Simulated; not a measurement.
# A rate constant, worked out

An elementary step of CH5NO2S, closed shell (CH₂O₂S ([OH][C]([OH])[S]) + NH₃ → CH₂O₂S ([O][C]([OH])[SH]) + NH₃; H–O, H–N broken or loosened, H–N, S–H formed or tightened). The start structure is the complex of the reactants, bound by 0.59 eV, and the electronic barrier above it is 0.229 eV by CCSD(T) at an estimated basis limit (MP2 extrapolated from triple and quadruple zeta, plus CCSD(T) − MP2 in triple zeta). Basis: def2-TZVPP and def2-QZVPP; cores frozen in the correlated methods. Extrapolation: Hartree–Fock as exp(−7.88 √X), correlation as X^−2.97. Harmonic wavenumbers at PBE0-D4/def2-TZVP, in cm⁻¹:

Start: 92, 122, 147, 269, 368, 423, 475, 538, 584, 696, 811, 1137, 1183, 1234, 1335, 1465, 1571, 1660, 1667, 2421, 3442, 3585, 3638, 3773.

Saddle: 260i, 86, 273, 350, 365, 442, 485, 549, 560, 727, 741, 785, 1169, 1269, 1350, 1432, 1526, 1621, 1671, 1754, 3140, 3553, 3641, 3772.

**Question.** Work out the transition-state-theory rate constant at 400 K from these numbers alone (harmonic vibrations; rotation, path degeneracy and anharmonicity left out), and the Wigner tunnelling factor. Use 1 cm⁻¹ = 1.2398 × 10⁻⁴ eV and k_B = 8.617 × 10⁻⁵ eV/K.

**Answer.** Zero-point energies, half the sums: start 32636/2 cm⁻¹ = 2.0232 eV; saddle, real modes only, 31261/2 cm⁻¹ = 1.9379 eV.
Barrier with zero-point energy: 0.229 + 1.9379 − 2.0232 = 0.1437 eV.
k_BT = 0.03447 eV, so the barrier is 4.17 k_BT.
Vibrational partition functions from the zero-point level, ln q = −Σ ln(1 − exp(−hν/k_BT)): start 4.918, saddle 3.413.
k = (k_BT/h) exp(ln q‡ − ln q) exp(−E0/k_BT), with log₁₀(k_BT/h in s⁻¹) = 12.92: log₁₀ k = 12.92 + (-1.505 − 4.17)/2.3026 = 10.46, so k ≈ 3 × 10^(10) s⁻¹.
Wigner factor: 1 + (hν‡/k_BT)²/24 = 1 + (0.94)²/24 = 1.04. A change of 1 kcal/mol (0.043 eV) in the barrier would change k by a factor of 3.5 at this temperature.

T1 diagnostic: at most 0.016.

Labels in which every atom is bracketed show which atoms are joined, not bond orders.

For scale, one of the runs: CCSD(T)/def2-TZVPP, 236 basis functions, launched by `dft run in.yaml --threads 4 --pin off --events-out ev --progress --plain --max-ram 9574MiB`. The run took 110 s on 4 CPU threads of an Arm Neoverse V2 (shared host), with 4.6 GiB of host memory at its peak.
